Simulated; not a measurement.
Voigt–Reuss–Hill shear modulus (GPa) of solids drawn from the class of oxides, at two levels: LDA (plane waves, PAW), and PBEsol (plane waves, PAW).

```
solid                                       LDA  PBEsol  shift (%)
-----------------------------------------  ----  ------  ---------
B2O3 (P3₁21, No. 152)                      58.5    45.8        -22
rutile CrO2                                 124     121       -2.4
MgCO3 (R-3c, No. 167)                      73.0    65.8       -9.9
antiferromagnetic (type II) rock-salt NiO  76.2    76.3       +0.1
rock-salt MgO                               136     125       -8.1
ZnWO4 (P2/c, No. 13)                       63.4    54.4      -14.2
corundum Cr2O3                             87.2    97.0      +11.2
```

The shifts run from -22 % to +11.2 %, with a median of -8.1 %.

Of 7 rows, PBEsol is the larger in 2 and the smaller in 5.

Database compounds that came out metallic weren't drawn.

The program's runs of these crystals have no spin polarisation, but for rutile CrO2, antiferromagnetic (type II) rock-salt NiO, corundum Cr2O3.

Density-functional runs with spin start from parallel moments for rutile CrO2, opposed moments for antiferromagnetic (type II) rock-salt NiO, opposed moments for corundum Cr2O3.

Spin–orbit coupling is left out, also for the solids with elements from indium on (ZnWO4); its size isn't shown.

Each level is taken at its own relaxed cell. The program's density-functional and Hartree–Fock values are scalar-relativistic unless marked +SOC, with PAW data made under PBE.
